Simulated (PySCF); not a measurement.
Geometries of 4 isomers of C3H3F3, from PySCF, PBE0-D3(BJ)/def2-SVP geometry optimisation, gas phase. One conformer each, no zero-point energy, no frequencies.

Question: Which is lowest in electronic energy at this level?
A.
```xyz
9
angstrom
F     -1.666   -0.146    1.330
C     -1.139   -0.062    0.062
C      0.235    0.505    0.095
C      1.320   -0.195   -0.214
F      1.323   -1.442   -0.617
F      2.541    0.271   -0.182
H     -1.806    0.585   -0.535
H     -1.137   -1.066   -0.390
H      0.387    1.536    0.420
```
B.
```xyz
9
angstrom
C     -1.085   -0.288   -0.840
C     -0.202    0.477   -0.215
F     -0.204    1.805   -0.321
C      0.894   -0.025    0.691
F      1.644   -0.951    0.060
F      0.369   -0.613    1.786
H     -1.036   -1.371   -0.720
H     -1.860    0.148   -1.472
H      1.540    0.812    1.008
```
C.
```xyz
9
angstrom
F      2.526   -0.170   -0.443
C      1.284    0.273   -0.340
C      0.283   -0.505    0.056
C     -1.115   -0.001    0.173
F     -1.569   -0.180    1.436
F     -1.181    1.321   -0.108
H      1.176    1.326   -0.613
H      0.462   -1.553    0.308
H     -1.812   -0.526   -0.506
```
D.
```xyz
9
angstrom
C     -1.342    0.105   -0.325
C     -0.266    0.356    0.413
C      1.074   -0.247    0.138
F      1.047   -1.117   -0.872
F      1.970    0.699   -0.168
F      1.538   -0.891    1.215
H     -2.304    0.568   -0.094
H     -1.295   -0.573   -1.181
H     -0.288    1.030    1.274
```

Answer: D. That is `C=CC(F)(F)F`, 14.4 kcal/mol below the next.

```tsv
SMILES	atoms numbered as above	E (Eh)	relative (kcal/mol)	relative (kJ/mol)	dipole (D)
C=CC(F)(F)F	[CH2:1]=[CH:2][C:3]([F:4])([F:5])[F:6]	-414.90804	0.0	0.0	2.23
F/C=C/C(F)F	[F:1]/[CH:2]=[CH:3]/[CH:4]([F:5])[F:6]	-414.88506	14.4	60.3	1.35
FCC=C(F)F	[F:1][CH2:2][CH:3]=[C:4]([F:5])[F:6]	-414.88171	16.5	69.1	1.45
C=C(F)C(F)F	[CH2:1]=[C:2]([F:3])[CH:4]([F:5])[F:6]	-414.88149	16.7	69.7	0.73
```

Cost: 4 timed runs behind this (PBE0-D3(BJ)/def2-SVP geometry optimisation; inputs of 9 atoms) took 24 to 85 s of wall time each, on one thread of various Arm Neoverse processors. The hosts were shared with other jobs, which can slow a run.
